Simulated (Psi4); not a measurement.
# CH4BN (SMILES [BH3-][N+]#C): B3LYP/6-31G(d) (spherical functions), part 2 of 2

Psi4 1.11.

## Step 3: The triplet: energy and gradient at UB3LYP/6-31G(d) (spherical functions)

The input, job.py:

```python
import psi4

psi4.set_memory('1600 MB')
psi4.set_num_threads(1)
psi4.set_output_file('run.log', False)

geom = psi4.geometry("""
0 3
B     -1.28363426     1.17040188    -0.51292836
N      0.64836503    -0.59968569     0.26066882
C      2.18869969    -2.00072864     0.87566129
H     -3.02392085    -0.07819687    -1.20621219
H     -0.37199259     2.39311137    -2.16919772
H     -1.76080901     2.39418851     1.31547615
H      3.60331088    -3.27909057     1.43653201
units au
symmetry c1
""")

options = {'basis': '6-31G*', 'reference': 'uks', 'puream': True, 'e_convergence': 1e-09, 'd_convergence': 1e-08, 'scf_type': 'pk', 'dft_radial_points': 99, 'dft_spherical_points': 590, 'maxiter': 200}
psi4.set_options(options)

E = psi4.gradient("B3LYP")
print('gradient / Eh bohr^-1')
print(E.np.round(6))
```

Command:

```sh
$ python job.py
```

run.log:

```text
INFO     [psi4.driver.task_planner:259] PLANNING Atomic:  keywords={'DFT_RADIAL_POINTS': 99, 'DFT_SPHERICAL_POINTS': 590, 'D_CONVERGENCE': 1e-08, 'E_CONVERGENCE': 1e-09, 'MAXITER': 200, 'PUREAM': 1, 'REFERENCE': 'UKS', 'SCF_TYPE': 'PK', 'function_kwargs': {}}
INFO     [psi4.driver.driver:644] Compute gradient(): method=b3lyp, basis=6-31g*, molecule=default, nre=59.85143552924633
 [ 0.16327959 -0.14960411  0.06388251]
 [-0.15764894  0.14541699 -0.06160039]
 [ 0.02542813  0.00650156  0.02816492]
 [ 0.00479335 -0.01152089  0.03552716]
 [ 0.00698827 -0.00679182 -0.00269432]
 [-0.00640021  0.00505886 -0.00246514]]
02

    h
    h
    h

    -----------------------------------------------------------------------

    Memory:     1.5 GiB
    Threads:    1
                ecpint, einsums, f̶o̶r̶t̶e̶, gauxc, gcp, g̶d̶m̶a̶, geometric, g̶p̶u̶_̶d̶f̶c̶c̶,
                i̶n̶t̶e̶g̶r̶a̶t̶o̶r̶x̶x̶, i̶p̶i̶, libefp, m̶d̶i̶, m̶p̶2̶d̶, m̶r̶c̶c̶, ooo,
                o̶p̶e̶n̶f̶e̶r̶m̶i̶o̶n̶p̶s̶i̶4̶, pcmsolver, p̶s̶i̶4̶f̶o̶c̶k̶c̶i̶, p̶s̶i̶x̶a̶s̶,
                p̶y̶e̶i̶n̶s̶u̶m̶s̶, r̶e̶s̶p̶, s̶i̶m̶i̶n̶t̶, s̶n̶s̶m̶p̶2̶,
                v̶2̶r̶d̶m̶_̶c̶a̶s̶s̶c̶f̶

gradient() will perform analytic gradient computation.

   => Loading Basis Set <=

    Name: 6-31G*
    Role: ORBITAL
    Keyword: BASIS

         ---------------------------------------------------------
                                   SCF
                              UKS Reference
                        1 Threads,   1525 MiB Core
         ---------------------------------------------------------

  ==> Geometry <==

    Molecular point group: c1
    Full point group: C1

    Geometry (in Bohr), charge = 0, multiplicity = 3:

       Center              X                  Y                   Z               Mass
    ------------   -----------------  -----------------  -----------------  -----------------
         B           -1.762295320972     1.610900221654    -0.704988027227    11.009305360000
         N            0.169703969028    -0.159187348346     0.068609152773    14.003074004430
         C            1.710038629028    -1.560230298346     0.683601622773    12.000000000000
         H           -3.502581910972     0.362301471654    -1.398271857227     1.007825032230
         H           -0.850653650972     2.833609711654    -2.361257387227     1.007825032230
         H           -2.239470070972     2.834686851654     1.123416482773     1.007825032230
         H            3.124649819028    -2.838592228346     1.244472342773     1.007825032230

  Running in c1 symmetry.

  Rotational constants: A =      4.24567  B =      0.30915  C =      0.30914 [cm^-1]
  Rotational constants: A = 127281.88027  B =   9267.95364  C =   9267.81724 [MHz]
  Nuclear repulsion =   59.851435529246331

  Charge       = 0
  Multiplicity = 3
  Electrons    = 22
  Nalpha       = 12
  Nbeta        = 10

  ==> Algorithm <==

  SCF Algorithm Type is PK.
  DIIS enabled.
  MOM disabled.
  Fractional occupation disabled.
  Guess Type is SAD.
  Energy threshold   = 1.00e-09
  Density threshold  = 1.00e-08
  Integral threshold = 1.00e-12

  ==> Primary Basis <==

  Basis Set: 6-31G*
    Blend: 6-31G*
    Number of shells: 26
    Number of basis functions: 50
    Number of Cartesian functions: 53
    Spherical Harmonics?: true
    Max angular momentum: 2

  ==> DFT Potential <==

   => LibXC <=

    Version 7.1.2

   => Composite Functional: B3LYP <=

    B3LYP Hyb-GGA Exchange-Correlation Functional

    Deriv               =              1
    GGA                 =           TRUE
    Meta                =          FALSE

    Exchange Hybrid     =           TRUE
    MP2 Hybrid          =          FALSE

   => Exchange Functionals <=

    0.0800   Slater exchange
    0.7200         Becke 88

   => Exact (HF) Exchange <=

    0.2000               HF

   => Correlation Functionals <=

    0.1900   Vosko, Wilk & Nusair (VWN5_RPA)
    0.8100   Lee, Yang & Parr

   => LibXC Density Thresholds  <==

    XC_HYB_GGA_XC_B3LYP:  1.00E-15

   => Molecular Quadrature <=

    Radial Scheme          =       TREUTLER
    Pruning Scheme         =           NONE
    Nuclear Scheme         =       TREUTLER

    Blocking Scheme        =         OCTREE
    BS radius alpha        =              1
    Pruning alpha          =              1
    Radial Points          =             99
    Spherical Points       =            590
    Total Points           =         387654
    Total Blocks           =           2824
    Max Points             =            256
    Max Functions          =             50
    Weights Tolerance      =       1.00E-15

  ==> Integral Setup <==

  Using in-core PK algorithm.
   Calculation information:
      Number of atoms:                   7
      Number of AO shells:              26
      Number of primitives:             61
      Number of atomic orbitals:        53
      Number of basis functions:        50

      Integral cutoff                 1.00e-12
      Number of threads:                 1

  Performing in-core PK
  Using 1626900 doubles for integral storage.
  We computed 61028 shell quartets total.
  Whereas there are 61776 unique shell quartets.

  ==> DiskJK: Disk-Based J/K Matrices <==

    J tasked:                  Yes
    K tasked:                  Yes
    wK tasked:                  No
    Memory [MiB]:              619
    Schwarz Cutoff:          1E-12

  Cached 100.0% of DFT collocation blocks in 0.513 [GiB].

  Minimum eigenvalue in the overlap matrix is 2.5074631985E-03.
  Reciprocal condition number of the overlap matrix is 5.5470541444E-04.
    Using symmetric orthogonalization.

  ==> Pre-Iterations <==

  SCF Guess: Superposition of Atomic Densities via on-the-fly atomic UHF (no occupation information).

   -------------------------
    Irrep   Nso     Nmo
   -------------------------
     A         50      50
   -------------------------
    Total      50      50
   -------------------------

  ==> Iterations <==

                        Total Energy        Delta E     RMS |[F,P]|

   @UKS iter SAD:  -119.51936228693934   -1.19519e+02   0.00000e+00
   @UKS iter   1:  -119.66572530764961   -1.46363e-01   1.19697e-02 DIIS/ADIIS
   @UKS iter   2:  -119.40005962935363    2.65666e-01   1.84550e-02 DIIS/ADIIS
   @UKS iter   3:  -119.85308599476181   -4.53026e-01   2.77127e-03 DIIS/ADIIS
   @UKS iter   4:  -119.86403777155117   -1.09518e-02   1.07119e-03 DIIS/ADIIS
   @UKS iter   5:  -119.86542599585367   -1.38822e-03   6.01171e-04 DIIS/ADIIS
   @UKS iter   6:  -119.86592934245003   -5.03347e-04   1.90133e-04 DIIS/ADIIS
   @UKS iter   7:  -119.86604416256195   -1.14820e-04   5.83120e-05 DIIS
   @UKS iter   8:  -119.86608600553140   -4.18430e-05   1.96172e-05 DIIS
   @UKS iter   9:  -119.86609524553973   -9.24001e-06   1.27860e-05 DIIS
   @UKS iter  10:  -119.86609726502310   -2.01948e-06   6.19115e-06 DIIS
   @UKS iter  11:  -119.86609745406192   -1.89039e-07   2.77904e-06 DIIS
   @UKS iter  12:  -119.86609761620572   -1.62144e-07   2.23107e-06 DIIS
   @UKS iter  13:  -119.86609770189126   -8.56855e-08   2.10161e-06 DIIS
   @UKS iter  14:  -119.86609788327782   -1.81387e-07   2.11515e-06 DIIS
   @UKS iter  15:  -119.86609764727780    2.36000e-07   2.12011e-06 DIIS
   @UKS iter  16:  -119.86609814215689   -4.94879e-07   2.12749e-06 DIIS
   @UKS iter  17:  -119.86609289956712    5.24259e-06   2.78038e-06 DIIS
   @UKS iter  18:  -119.86609336050341   -4.60936e-07   2.69600e-06 DIIS
   @UKS iter  19:  -119.86609636660225   -3.00610e-06   2.08004e-06 DIIS
   @UKS iter  20:  -119.86609195316322    4.41344e-06   2.89440e-06 DIIS
   @UKS iter  21:  -119.86609032929496    1.62387e-06   4.12040e-06 DIIS
   @UKS iter  22:  -119.86607453298843    1.57963e-05   3.20755e-05 DIIS
   @UKS iter  23:  -119.86607038463504    4.14835e-06   4.43704e-05 DIIS
   @UKS iter  24:  -119.86607358341607   -3.19878e-06   3.60859e-05 DIIS
   @UKS iter  25:  -119.86608625728587   -1.26739e-05   5.13865e-06 DIIS
   @UKS iter  26:  -119.86607461373609    1.16435e-05   2.02891e-05 DIIS
   @UKS iter  27:  -119.86606984463819    4.76910e-06   2.38553e-05 DIIS
   @UKS iter  28:  -119.86607195725448   -2.11262e-06   6.95989e-06 DIIS
   @UKS iter  29:  -119.86602982981506    4.21274e-05   1.25748e-04 DIIS/ADIIS
   @UKS iter  30:  -119.86603858677536   -8.75696e-06   1.08683e-04 DIIS/ADIIS
   @UKS iter  31:  -119.86605100212768   -1.24154e-05   7.96275e-05 DIIS
   @UKS iter  32:  -119.86605974772991   -8.74560e-06   4.96105e-05 DIIS
   @UKS iter  33:  -119.86606161455366   -1.86682e-06   4.06672e-05 DIIS
   @UKS iter  34:  -119.86606493284934   -3.31830e-06   1.44213e-05 DIIS
   @UKS iter  35:  -119.86606538128150   -4.48432e-07   3.87524e-06 DIIS
   @UKS iter  36:  -119.86606541255129   -3.12698e-08   4.19170e-07 DIIS
   @UKS iter  37:  -119.86606541261573   -6.44320e-11   3.03422e-08 DIIS
   @UKS iter  38:  -119.86606541239009    2.25640e-10   1.52466e-08 DIIS
   @UKS iter  39:  -119.86606541236996    2.01226e-11   7.42367e-09 DIIS
  Energy and wave function converged.

  ==> Post-Iterations <==

   Electrons on quadrature grid:
      Nalpha   =   11.9999999899 ; deviation = -1.007e-08
      Nbeta    =    9.9999999577 ; deviation = -4.229e-08
      Ntotal   =   21.9999999476 ; deviation = -5.236e-08

   @Spin Contamination Metric:   8.059371351E-03
   @S^2 Expected:                2.000000000E+00
   @S^2 Observed:                2.008059371E+00
   @S   Expected:                1.000000000E+00
   @S   Observed:                1.000000000E+00

    Orbital Energies [Eh]
    ---------------------

    Alpha Occupied:

       1A    -14.365371     2A    -10.236920     3A     -6.720121
       4A     -0.971958     5A     -0.658379     6A     -0.578234
       7A     -0.454629     8A     -0.441649     9A     -0.415641
      10A     -0.351914    11A     -0.307466    12A     -0.102296

    Alpha Virtual:

      13A     -0.000691    14A      0.089452    15A      0.146548
      16A      0.190556    17A      0.196739    18A      0.240366
      19A      0.292352    20A      0.380052    21A      0.392929
      22A      0.423917    23A      0.522716    24A      0.542232
      25A      0.634180    26A      0.800269    27A      0.811932
      28A      0.822264    29A      0.863750    30A      0.867098
      31A      0.896483    32A      0.975008    33A      1.111338
      34A      1.243699    35A      1.256441    36A      1.451596
      37A      1.452068    38A      1.456557    39A      1.588662
      40A      1.709230    41A      1.724358    42A      1.790571
      43A      1.806316    44A      1.899881    45A      1.979843
      46A      1.987266    47A      2.658624    48A      2.676721
      49A      2.818213    50A      3.434738

    Beta Occupied:

       1A    -14.353058     2A    -10.224071     3A     -6.719101
       4A     -0.936359     5A     -0.631018     6A     -0.559420
       7A     -0.408070     8A     -0.405166     9A     -0.368008
      10A     -0.294830

    Beta Virtual:

      11A     -0.224053    12A      0.016965    13A      0.054034
      14A      0.104367    15A      0.153829    16A      0.204989
      17A      0.214026    18A      0.251404    19A      0.303778
      20A      0.395648    21A      0.401962    22A      0.437204
      23A      0.552148    24A      0.580288    25A      0.644937
      26A      0.830068    27A      0.834324    28A      0.850676
      29A      0.890015    30A      0.904982    31A      0.905548
      32A      0.991808    33A      1.123329    34A      1.260161
      35A      1.274331    36A      1.470637    37A      1.499543
      38A      1.500716    39A      1.598656    40A      1.744483
      41A      1.752174    42A      1.823172    43A      1.833607
      44A      1.909875    45A      2.027811    46A      2.029788
      47A      2.685181    48A      2.711070    49A      2.845382
      50A      3.449978

    Final Occupation by Irrep:
              A
    DOCC [    10 ]
    SOCC [     2 ]
    NA   [    12 ]
    NB   [    10 ]

  @UKS Final Energy:  -119.86606541236996

   => Energetics <=

    Nuclear Repulsion Energy =             59.8514355292463307
    One-Electron Energy =                -278.5065265159807950
    Two-Electron Energy =                 113.2763183365347430
    DFT Exchange-Correlation Energy =     -14.4872927621702221
    Empirical Dispersion Energy =           0.0000000000000000
    VV10 Nonlocal Energy =                  0.0000000000000000
    Total Energy =                       -119.8660654123699629

  UHF NO Occupations:
  HONO-2 :   10  A 1.9986256
  HONO-1 :   11  A 1.0000000
  HONO-0 :   12  A 1.0000000
  LUNO+0 :   13  A 0.0013744
  LUNO+1 :   14  A 0.0011516
  LUNO+2 :   15  A 0.0011024
  LUNO+3 :   16  A 0.0002551

Computation Completed

Properties will be evaluated at   0.000000,   0.000000,   0.000000 [a0]

Properties computed using the SCF density matrix

 Multipole Moments:

 ------------------------------------------------------------------------------------
     Multipole            Electronic (a.u.)      Nuclear  (a.u.)        Total (a.u.)
 ------------------------------------------------------------------------------------

 L = 1.  Multiply by 2.5417464519 to convert [e a0] to [Debye]
 Dipole X            :          1.3917972           -0.8313729            0.5604244
 Dipole Y            :         -1.3582420            0.7708137           -0.5874283
 Dipole Z            :          0.3860906           -0.3347067            0.0513839
 Magnitude           :                                                    0.8135034

 ------------------------------------------------------------------------------------

	total time  =         25 seconds =       0.42 minutes

         ------------------------------------------------------------
                                   SCF GRAD
         ------------------------------------------------------------

  ==> Geometry <==

    Molecular point group: c1
    Full point group: C1

    Geometry (in Bohr), charge = 0, multiplicity = 3:

       Center              X                  Y                   Z               Mass
    ------------   -----------------  -----------------  -----------------  -----------------
         B           -1.762295320972     1.610900221654    -0.704988027227    11.009305360000
         N            0.169703969028    -0.159187348346     0.068609152773    14.003074004430
         C            1.710038629028    -1.560230298346     0.683601622773    12.000000000000
         H           -3.502581910972     0.362301471654    -1.398271857227     1.007825032230
         H           -0.850653650972     2.833609711654    -2.361257387227     1.007825032230
         H           -2.239470070972     2.834686851654     1.123416482773     1.007825032230
         H            3.124649819028    -2.838592228346     1.244472342773     1.007825032230

  Nuclear repulsion =   59.851435529246331

  ==> Basis Set <==

  Basis Set: 6-31G*
    Blend: 6-31G*
    Number of shells: 26
    Number of basis functions: 50
    Number of Cartesian functions: 53
    Spherical Harmonics?: true
    Max angular momentum: 2

  ==> DirectJKGrad: Integral-Direct SCF Gradients <==

    Gradient:                    1
    J tasked:                  Yes
    K tasked:                  Yes
    wK tasked:                  No
    Integrals threads:           1
    Schwarz Cutoff:          1E-12

  ==> DFT Potential <==

   => LibXC <=

    Version 7.1.2

   => Composite Functional: B3LYP <=

    B3LYP Hyb-GGA Exchange-Correlation Functional

    Deriv               =              1
    GGA                 =           TRUE
    Meta                =          FALSE

    Exchange Hybrid     =           TRUE
    MP2 Hybrid          =          FALSE

   => Exchange Functionals <=

    0.0800   Slater exchange
    0.7200         Becke 88

   => Exact (HF) Exchange <=

    0.2000               HF

   => Correlation Functionals <=

    0.1900   Vosko, Wilk & Nusair (VWN5_RPA)
    0.8100   Lee, Yang & Parr

   => LibXC Density Thresholds  <==

    XC_HYB_GGA_XC_B3LYP:  1.00E-15

   => Molecular Quadrature <=

    Radial Scheme          =       TREUTLER
    Pruning Scheme         =           NONE
    Nuclear Scheme         =       TREUTLER

    Blocking Scheme        =         OCTREE
    BS radius alpha        =              1
    Pruning alpha          =              1
    Radial Points          =             99
    Spherical Points       =            590
    Total Points           =         387654
    Total Blocks           =           2824
    Max Points             =            256
    Max Functions          =             50
    Weights Tolerance      =       1.00E-15

  -Total Gradient:
     Atom            X                  Y                   Z
    ------   -----------------  -----------------  -----------------
       1       -0.036441045779     0.010940098130    -0.060815138133
       2        0.163279588919    -0.149604109961     0.063882505448
       3       -0.157648941224     0.145416990605    -0.061600388921
       4        0.025428129684     0.006501563906     0.028164920502
       5        0.004793348717    -0.011520893671     0.035527155088
       6        0.006988273562    -0.006791819502    -0.002694322186
       7       -0.006400205092     0.005058861478    -0.002465142655

	total time  =          2 seconds =       0.03 minutes
```

Standard output:

```text
gradient / Eh bohr^-1
[[-0.036441  0.01094  -0.060815]
 [ 0.16328  -0.149604  0.063883]
 [-0.157649  0.145417 -0.0616  ]
 [ 0.025428  0.006502  0.028165]
 [ 0.004793 -0.011521  0.035527]
 [ 0.006988 -0.006792 -0.002694]
 [-0.0064    0.005059 -0.002465]]
```

Run time: 29 s. Hardware: 1 thread of Intel Xeon 6975P-C (Granite Rapids), shared host; peak memory 0.77 GiB.

## Step 4: Summary of results

What follows sums up all 2 parts.

Level: B3LYP/6-31G* (spherical functions).

```
                                        quantity          value
                           singlet: total energy  -120.06274 Eh
                          singlet: dipole moment         5.40 D
                            singlet: HOMO energy       -7.69 eV
                            singlet: LUMO energy       -0.86 eV
                          singlet: HOMO–LUMO gap        6.84 eV
                           triplet: total energy  -119.86607 Eh
                          triplet: dipole moment         2.07 D
     triplet: HOMO energy (highest over α and β)       -2.78 eV
                                   triplet: ⟨S²⟩          2.008
               triplet: largest force on an atom    11.852 eV/Å
vertical energy of the triplet above the singlet       5.352 eV
```

What this shows: At this shape the triplet lies 5.35 eV (123 kcal/mol) above the singlet.
